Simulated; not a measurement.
Nudged elastic band run: C₃H₄FNO

Input:

```yaml
crystal:
  periodic: [false, false, false]
  atoms:
    - { symbol: "N", position_ang: [0.658735, -1.543792, 0.337991] }
    - { symbol: C, position_ang: [0.681425, -0.200791, -0.179272] }
    - { symbol: C, position_ang: [-0.521129, 0.637709, 0.180421] }
    - { symbol: C, position_ang: [-0.649485, 2.07511, -0.174075] }
    - { symbol: F, position_ang: [-1.376549, 2.170557, -1.258935] }
    - { symbol: O, position_ang: [-1.425065, 0.265599, 0.906994] }
    - { symbol: H, position_ang: [0.493262, -1.519851, 1.34052] }
    - { symbol: H, position_ang: [-0.127843, -2.051226, -0.057616] }
    - { symbol: H, position_ang: [0.779187, -0.216936, -1.271532] }
    - { symbol: H, position_ang: [1.570561, 0.332322, 0.178403] }
basis:
  gaussian: { orbitals: def2-mTZVP }
hamiltonian:
  xc: pbe0
  dispersion: d4
neb:
  order_check: false
  images: 7
  f_tol: 0.05
  max_iterations: 60
  final_atoms:
    - { symbol: "N", position_ang: [0.65923212, -1.54841254, 0.32617635] }
    - { symbol: C, position_ang: [0.65841784, -0.21185918, -0.2086854] }
    - { symbol: C, position_ang: [-0.53778323, 0.62564792, 0.17680817] }
    - { symbol: C, position_ang: [-0.64168237, 2.07850306, -0.12307819] }
    - { symbol: F, position_ang: [-1.31324297, 2.22515735, -1.23777029] }
    - { symbol: O, position_ang: [-1.45701087, 0.22999436, 0.86992084] }
    - { symbol: H, position_ang: [-0.19871243, -2.02281241, 0.06119029] }
    - { symbol: H, position_ang: [0.64434403, -1.50950253, 1.34089318] }
    - { symbol: H, position_ang: [0.70722152, -0.24185228, -1.30471411] }
    - { symbol: H, position_ang: [1.56231536, 0.32383724, 0.10215816] }
  initial_path:
    images:
      - { positions_ang: [[0.658735, -1.543792, 0.337991], [0.681425, -0.200791, -0.179272], [-0.521129, 0.637709, 0.180421], [-0.649485, 2.07511, -0.174075], [-1.376549, 2.170557, -1.258935], [-1.425065, 0.265599, 0.906994], [0.493262, -1.519851, 1.34052], [-0.127843, -2.051226, -0.057616], [0.779187, -0.216936, -1.271532], [1.570561, 0.332322, 0.178403]] }
      - { positions_ang: [[0.62287936, -1.54520563, 0.35907252], [0.6461561, -0.19788029, -0.18921622], [-0.44778942, 0.68704378, 0.27263412], [-0.70659523, 2.01398885, -0.10636882], [-1.29274162, 2.13661443, -1.25725578], [-1.45872478, 0.39278032, 0.85931747], [0.2847784, -1.53960759, 1.25228446], [0.23183577, -2.05236655, -0.00548208], [0.62619814, -0.22280191, -1.25387508], [1.57710229, 0.27613559, 0.07178841]] }
      - { positions_ang: [[0.58702372, -1.54661926, 0.38015404], [0.61088719, -0.19496958, -0.19916044], [-0.37444983, 0.73637857, 0.36484725], [-0.76370546, 1.95286769, -0.03866264], [-1.20893425, 2.10267185, -1.25557657], [-1.49238456, 0.51996164, 0.81164094], [0.0762948, -1.55936418, 1.16404893], [0.59151454, -2.05350711, 0.04665184], [0.47320928, -0.22866781, -1.23621815], [1.58364357, 0.21994919, -0.03482618]] }
      - { positions_ang: [[0.55116808, -1.54803288, 0.40123556], [0.57561829, -0.19205888, -0.20910467], [-0.30111025, 0.78571335, 0.45706037], [-0.82081568, 1.89174654, 0.02904354], [-1.12512687, 2.06872928, -1.25389735], [-1.52604435, 0.64714297, 0.76396441], [-0.1321888, -1.57912077, 1.07581339], [0.95119331, -2.05464766, 0.09878575], [0.32022042, -0.23453372, -1.21856123], [1.59018486, 0.16376278, -0.14144077]] }
      - { positions_ang: [[0.51531244, -1.54944651, 0.42231708], [0.54034939, -0.18914817, -0.21904889], [-0.22777067, 0.83504813, 0.54927349], [-0.87792591, 1.83062539, 0.09674972], [-1.04131949, 2.03478671, -1.25221813], [-1.55970413, 0.77432429, 0.71628788], [-0.3406724, -1.59887736, 0.98757785], [1.31087207, -2.05578822, 0.15091967], [0.16723156, -0.24039963, -1.2009043], [1.59672614, 0.10757637, -0.24805537]] }
      - { positions_ang: [[0.55129236, -1.54918802, 0.3982819], [0.5698665, -0.19482592, -0.21645802], [-0.30527381, 0.78269808, 0.45615716], [-0.81886503, 1.89259481, 0.04179274], [-1.10930036, 2.08237937, -1.24860617], [-1.53403081, 0.63824181, 0.75469612], [-0.30518241, -1.70486112, 0.75598096], [1.14424006, -1.9192168, 0.44841305], [0.30222905, -0.24076279, -1.22685676], [1.58812345, 0.16164159, -0.16050199]] }
      - { positions_ang: [[0.58727228, -1.54892953, 0.37424671], [0.59938362, -0.20050367, -0.21386715], [-0.38277695, 0.73034803, 0.36304083], [-0.75980414, 1.95456422, -0.01316424], [-1.17728123, 2.12997203, -1.24499421], [-1.5083575, 0.50215933, 0.79310436], [-0.26969241, -1.81084488, 0.52438407], [0.97760805, -1.78264537, 0.74590642], [0.43722654, -0.24112596, -1.25280921], [1.57952075, 0.21570681, -0.0729486]] }
      - { positions_ang: [[0.6232522, -1.54867103, 0.35021153], [0.62890073, -0.20618143, -0.21127627], [-0.46028009, 0.67799797, 0.2699245], [-0.70074326, 2.01653364, -0.06812121], [-1.2452621, 2.17756469, -1.24138225], [-1.48268418, 0.36607684, 0.8315126], [-0.23420242, -1.91682864, 0.29278718], [0.81097604, -1.64607395, 1.0433998], [0.57222403, -0.24148912, -1.27876166], [1.57091806, 0.26977203, 0.01460478]] }
      - { positions_ang: [[0.65923212, -1.54841254, 0.32617635], [0.65841784, -0.21185918, -0.2086854], [-0.53778323, 0.62564792, 0.17680817], [-0.64168237, 2.07850306, -0.12307819], [-1.31324297, 2.22515735, -1.23777029], [-1.45701087, 0.22999436, 0.86992084], [-0.19871243, -2.02281241, 0.06119029], [0.64434403, -1.50950253, 1.34089318], [0.70722152, -0.24185228, -1.30471411], [1.56231536, 0.32383724, 0.10215816]] }
```

Command:

```bash
$ dft run input.yaml --threads 2 --pin off --max-ram 3072MiB --backend cpu --events-out ev --progress --plain --runs-dir out
```

Output, in part (warnings, iteration lines, the closing report on the highest movable image, with atoms numbered from 0):

```
NEB end point (image 0): max|allowed force component| = 4.576e-2 eV/Å (the criterion of neb.relax_end_points is 1.000e-2)
NEB end point (image 8): max|allowed force component| = 8.840e-3 eV/Å (the criterion of neb.relax_end_points is 1.000e-2)
NEB iter   1: max|band force component| = 6.919e1 eV/Å  barrier→ = 13.1541 eV  barrier← = 13.1566 eV  Δτ_max = 0.1980 Å  (287 SCF iters)
NEB iter   2: max|band force component| = 7.966e0 eV/Å  barrier→ = 1.8841 eV  barrier← = 1.8865 eV  Δτ_max = 0.1940 Å  (278 SCF iters)
NEB iter   3: max|band force component| = 5.591e0 eV/Å  barrier→ = 1.2582 eV  barrier← = 1.2607 eV  Δτ_max = 0.1969 Å  (263 SCF iters)
NEB iter   4: max|band force component| = 1.879e0 eV/Å  barrier→ = 1.0728 eV  barrier← = 1.0753 eV  Δτ_max = 0.1983 Å  (270 SCF iters)
NEB iter   5: max|band force component| = 2.484e0 eV/Å  barrier→ = 0.7366 eV  barrier← = 0.7391 eV  Δτ_max = 0.1035 Å  (259 SCF iters)
NEB iter   6: max|band force component| = 1.933e0 eV/Å  barrier→ = 0.4663 eV  barrier← = 0.4688 eV  Δτ_max = 0.0996 Å  (273 SCF iters)
NEB iter   7: max|band force component| = 8.239e-1 eV/Å  barrier→ = 0.3099 eV  barrier← = 0.3124 eV  Δτ_max = 0.2000 Å  (262 SCF iters)
NEB iter   8: max|band force component| = 6.191e-1 eV/Å  barrier→ = 0.1937 eV  barrier← = 0.1962 eV  Δτ_max = 0.1963 Å  (259 SCF iters)
NEB iter   9: max|band force component| = 1.090e0 eV/Å  barrier→ = 0.3081 eV  barrier← = 0.3106 eV  Δτ_max = 0.1000 Å  (258 SCF iters)
NEB iter  10: max|band force component| = 1.216e0 eV/Å  barrier→ = 0.2985 eV  barrier← = 0.3010 eV  Δτ_max = 0.0500 Å  (253 SCF iters)
NEB iter  11: max|band force component| = 2.236e-1 eV/Å  barrier→ = 0.2884 eV  barrier← = 0.2909 eV  CI = image 5  Δτ_max = 0.0998 Å  (253 SCF iters)
NEB iter  12: max|band force component| = 4.517e-1 eV/Å  barrier→ = 0.2597 eV  barrier← = 0.2622 eV  CI = image 5  Δτ_max = 0.0503 Å  (262 SCF iters)
NEB iter  13: max|band force component| = 2.108e-1 eV/Å  barrier→ = 0.2478 eV  barrier← = 0.2503 eV  CI = image 5  Δτ_max = 0.1002 Å  (250 SCF iters)
NEB iter  14: max|band force component| = 3.727e-1 eV/Å  barrier→ = 0.2495 eV  barrier← = 0.2520 eV  CI = image 5  Δτ_max = 0.0295 Å  (247 SCF iters)
NEB iter  15: max|band force component| = 8.437e-2 eV/Å  barrier→ = 0.2454 eV  barrier← = 0.2479 eV  CI = image 5  Δτ_max = 0.0365 Å  (254 SCF iters)
NEB iter  16: max|band force component| = 1.056e-1 eV/Å  barrier→ = 0.2452 eV  barrier← = 0.2477 eV  CI = image 5  Δτ_max = 0.0183 Å  (261 SCF iters)
NEB iter  17: max|band force component| = 9.170e-2 eV/Å  barrier→ = 0.2450 eV  barrier← = 0.2475 eV  CI = image 5  Δτ_max = 0.0183 Å  (258 SCF iters)
NEB iter  18: max|band force component| = 5.347e-2 eV/Å  barrier→ = 0.2449 eV  barrier← = 0.2474 eV  CI = image 5  Δτ_max = 0.0183 Å  (259 SCF iters)
NEB iter  19: max|band force component| = 2.370e-2 eV/Å  barrier→ = 0.2449 eV  barrier← = 0.2474 eV  CI = image 5  Δτ_max = 0.0000 Å  (567 SCF iters)
Total energy: -9418.94002583 eV, -346.1396615622 hartree
Atom 0 at     0.480342    -1.473678     0.428533 Å, force     0.001653    -0.000100    -0.002437 eV/Å
Atom 1 at     0.567007    -0.224651    -0.221593 Å, force    -0.000602     0.000990     0.000882 eV/Å
Atom 2 at    -0.530850     0.684412     0.222683 Å, force     0.000383     0.000185    -0.001190 eV/Å
Atom 3 at    -0.592228     2.129522    -0.147573 Å, force    -0.001532    -0.000458    -0.001252 eV/Å
Atom 4 at    -1.287995     2.234936    -1.252645 Å, force     0.000839    -0.000238     0.001793 eV/Å
Atom 5 at    -1.422912     0.390506     0.995590 Å, force     0.000064     0.000416     0.000336 eV/Å
Atom 6 at    -0.328740    -1.679771     0.985418 Å, force    -0.002741     0.001310     0.002241 eV/Å
Atom 7 at     1.203674    -2.159686     0.343630 Å, force     0.001460    -0.002313    -0.000438 eV/Å
Atom 8 at     0.485635    -0.266658    -1.326051 Å, force     0.000596    -0.000345    -0.000422 eV/Å
Atom 9 at     1.509165     0.313768    -0.025093 Å, force    -0.000119     0.000553     0.000486 eV/Å
Dipole moment:     0.444637    -0.414123    -0.325382 e Å
```

The forces met the threshold. A vibrational analysis at the climbing image gives one clearly imaginary mode, 661i cm⁻¹: a first-order saddle point.

Final band (atoms are numbered from 1 in the order of the input):

| image | path coordinate (Å) | energy (eV) | height of N1 over the plane of its neighbours (Å) |
| --- | --- | --- | --- |
| 0 | 0.00 | 0.000 | 0.40 |
| 1 | 0.57 | 0.038 | 0.39 |
| 2 | 1.15 | 0.079 | 0.38 |
| 3 | 1.72 | 0.085 | 0.37 |
| 4 | 2.29 | 0.110 | 0.38 |
| 5 | 2.87 | 0.245 | 0.00 |
| 6 | 3.47 | 0.067 | -0.37 |
| 7 | 4.07 | 0.022 | -0.39 |
| 8 | 4.67 | -0.002 | -0.40 |

Time of the run: 4.8 min on 2 threads of Intel(R) Xeon(R) Platinum 8488C (Sapphire Rapids), with other jobs on the host, peak memory 0.33 GiB.
